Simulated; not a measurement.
## Surface energy of the (110) face of bcc Rb at several levels of theory

No measured value is used here.

| level (code) | value (J/m²) |
|---|---|
| LDA | 0.10 |
| PBE | 0.08 |
| PBEsol | 0.09 |
| r²SCAN | 0.09 |
| HSE06 | 0.08 |

Computed faces are unreconstructed. HSE06: exact exchange on metals is sensitive to the k mesh and can open a false gap. Values are at the level's own equilibrium cell; HSE06 at the r²SCAN cell. The program's density-functional and Hartree–Fock values are scalar-relativistic unless marked +SOC, with PAW data made under PBE.

The program is a quantum-chemistry and plane-wave code.
